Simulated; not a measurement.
Pulling on the Si1–O2 bond in SiO (multiplicity 1 held). Energies count from the point at 1.513 Å.


```json
[
 {"level": "R-HF/6-31G", "energy at R = 6.053 Å (kcal/mol)": "173.08", "minus FCI/6-31G": "39.28", "cost": "-"},
 {"level": "U-HF/6-31G", "energy at R = 6.053 Å (kcal/mol)": "57.94", "minus FCI/6-31G": "-75.86", "cost": "-"},
 {"level": "R-MP2/6-31G", "energy at R = 6.053 Å (kcal/mol)": "242.42", "minus FCI/6-31G": "108.63", "cost": "-"},
 {"level": "U-MP2/6-31G", "energy at R = 6.053 Å (kcal/mol)": "143.37", "minus FCI/6-31G": "9.57", "cost": "-"},
 {"level": "R-SCS-MP2/6-31G", "energy at R = 6.053 Å (kcal/mol)": "232.99", "minus FCI/6-31G": "99.19", "cost": "-"},
 {"level": "U-SCS-MP2/6-31G", "energy at R = 6.053 Å (kcal/mol)": "138.79", "minus FCI/6-31G": "4.99", "cost": "-"},
 {"level": "U-CCSD/6-31G", "energy at R = 6.053 Å (kcal/mol)": "127.27", "minus FCI/6-31G": "-6.53", "cost": "-"},
 {"level": "CASSCF(10,8)/6-31G", "energy at R = 6.053 Å (kcal/mol)": "133.28", "minus FCI/6-31G": "-0.52", "cost": "-"},
 {"level": "SC-NEVPT2 on CASSCF(10,8)/6-31G", "energy at R = 6.053 Å (kcal/mol)": "134.88", "minus FCI/6-31G": "1.08", "cost": "-"},
 {"level": "FIC-NEVPT4(SD) on CASSCF(10,8)/6-31G", "energy at R = 6.053 Å (kcal/mol)": "132.08", "minus FCI/6-31G": "-1.72", "cost": "×1"},
 {"level": "FIC-MRCISD on CASSCF(10,8)/6-31G", "energy at R = 6.053 Å (kcal/mol)": "131.84", "minus FCI/6-31G": "-1.96", "cost": "-"},
 {"level": "FIC-MRCISD+Q on CASSCF(10,8)/6-31G", "energy at R = 6.053 Å (kcal/mol)": "131.88", "minus FCI/6-31G": "-1.92", "cost": "×1"},
 {"level": "FCI/6-31G", "energy at R = 6.053 Å (kcal/mol)": "133.80", "minus FCI/6-31G": "0.00", "cost": "-"}
]
```

 Full CI is exact for the correlated electrons in its own basis alone.

The rows run from 57.94 (U-HF/6-31G) to 242.42 kcal/mol (R-MP2/6-31G).

Restricted levels (R-, RO-) in cc, def2 and unpolarised 6-31G sets keep to the state of the molecule at rest. U- levels take the lowest unrestricted solution at each point, which mixes spins at long bonds. Active spaces are followed from rest. Full CI gives the lowest state of the spin. Levels need not reach the same state.

Cores are frozen in the correlated methods.

Doubts at one or more of the structures used: a restricted determinant that unrestricted orbitals would lower (R-HF/6-31G, R-MP2/6-31G, R-SCS-MP2/6-31G); a spin-contaminated determinant (U-HF/6-31G, U-MP2/6-31G, U-SCS-MP2/6-31G, U-CCSD/6-31G).

Codes used: unnamed code (Gaussian orbitals). Values without a source in brackets are computed.

Costs are rough ratios of core time to FIC-NEVPT4(SD) on CASSCF(10,8)/6-31G (about 2.6 s over the structures, on one shared machine); a dash marks a level with no comparable run of its own.

The program is a code for electronic structure.
